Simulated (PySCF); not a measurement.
**Static response to an electric field**

C5H9P.
Cartesian coordinates in Å at the GFN2-xTB level; atoms count from 1:
```
atom  x, y, z in Å
C1     0.0208    1.4464   -0.0479
C2    -0.3306   -0.0029    0.2739
C3    -1.5730   -0.4424   -0.4948
C4     0.8544   -0.9271   -0.0656
C5     2.0006   -0.6541    0.7647
P6     3.2015   -0.3309    1.6933
H7    -0.7931    2.1092    0.2366
H8     0.2044    1.5654   -1.1144
H9     0.9162    1.7485    0.4916
H10   -0.5292   -0.0867    1.3487
H11   -1.8450   -1.4656   -0.2438
H12   -2.4141    0.2028   -0.2519
H13   -1.3979   -0.3860   -1.5676
H14    0.5546   -1.9721    0.0748
H15    1.1259   -0.7966   -1.1196
```

Level: B3LYP/def2-SVPD (PySCF), static field, nuclei fixed, core orbitals frozen in the response. The polarisability tensor in these axes (au):

```
x   104.71   1.24  20.83
y     1.24  74.79   1.92
z    20.83   1.92  80.28
```

Diagonalise the tensor; give its mean and Δα, where Δα² is half the sum of the squared differences of the eigenvalues.

Principal values 68.18, 74.86 and 116.75 au; mean 86.59 au = 12.83 Å³ = 14.28 × 10⁻⁴⁰ C²·m²/J; Δα = 45.60 au (53 % of the mean).

What is the dipole moment, and where does it point?

(-1.43, -0.14, -0.78) D, 1.64 D in size, pointing from the negative to the positive side. Measured along this direction, the outermost atoms are P6 at the negative end and H12 at the positive end.

Find the Langevin capture rate constant for O2+ (31.990 u) meeting this molecule (100.044 u), k = 2.342 × 10⁻⁹ cm³/s × √(α in Å³ / reduced mass in u).

The reduced mass is 24.24 u, so k = 1.70 × 10⁻⁹ cm³/s. The formula leaves out the permanent dipole, which adds to the capture rate.

What would n − 1 = 2πNα be for an ideal gas of these molecules at 350 K and 1 atm, electronic part alone?

N = p/kT = 2.0968 × 10¹⁹ cm⁻³, so n − 1 = 2π × N × 12.83 × 10⁻²⁴ cm³ = 1691 × 10⁻⁶ at long wavelengths, for an ideal gas.

In a dilute gas of rigid molecules at 298 K, how does the orientational term μ²/3kT compare with the electronic polarisability?

In Gaussian units μ²/3kT = 21.71 Å³ against 12.83 Å³, a ratio of 1.69; the Debye molar polarisation (4π/3)N_A(α + μ²/3kT) is 87.1 cm³/mol, leaving out the vibrational part.

One conformer (not necessarily the lowest) at the GFN2-xTB geometry, without solvent, vibrations or thermal averaging.

The TDDFT B3LYP/def2-SVPD run behind this (15 atoms in its input) took 69 s of wall time on one thread (processor not recorded).
